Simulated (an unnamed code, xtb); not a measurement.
One start relaxed at several levels (xtb for GFN2-xTB, else the unnamed code in def2-TZVP; correlated levels with the program's default frozen cores; the unnamed code runs unrestricted): CH3O (intended: SMILES [CH2]O), bond C1-H3 stretched by 0.5 A.

```xyz
5

C     -0.0272    -0.1774     0.3452
O      0.4277     0.5235    -0.7344
H      0.8937    -1.3738     0.7760
H     -1.0669    -0.1478     0.6117
H     -0.2272     1.1754    -0.9985
```
Charge 0, spin multiplicity 2.

Bonds are judged by distance (1.2 times the sum of covalent radii, 1.32 for bridging hydrogen, 1.5 where pieces are held stiffly; atoms across a flat four-ring of two O, N, S or halogen bridges, and doubly bridged s-block atoms, are not joined).

The multiplicity alone is fixed; the levels may sit in different spatial states.

| level | first stationary point | lowering from it (kcal/mol) | final structure | point group | C–O bonds (Å) | C–H bonds (Å) | O–H bonds (Å) | lowest mode (cm⁻¹) | rough cost (core-s, shared machine) |
|---|---|---|---|---|---|---|---|---|---|
| GFN2-xTB | minimum | 0.0 | same bonds | C1 | 1.365 | 1.071 to 1.074 | 0.963 | 386 | - |
| HF | minimum | 0.0 | same bonds | C1 | 1.353 | 1.072 to 1.076 | 0.941 | 404 | 9 |
| r2SCAN | minimum | 0.0 | same bonds | C1 | 1.367 | 1.080 to 1.084 | 0.963 | 409 | 30 |
| MP2 | minimum | 0.0 | same bonds | C1 | 1.365 | 1.077 to 1.081 | 0.964 | 442 | 30 |
| CCSD(T) | minimum | 0.0 | same bonds | C1 | ___ | ___ | ___ | ___ | 700 |

Problem. Estimate the withheld CCSD(T) entries.

Solution. 
- CCSD(T), C–O bonds (Å): 1.370
- CCSD(T), C–H bonds (Å): 1.081 to 1.085
- CCSD(T), O–H bonds (Å): 0.965
- CCSD(T), lowest mode (cm⁻¹): 436

GFN2-xTB: This xTB method has no spin polarisation; the multiplicity only sets the occupations.
HF, r2SCAN: At the end point <S²> = 0.76.
MP2, CCSD(T): At the end point <S²> of the reference = 0.76.
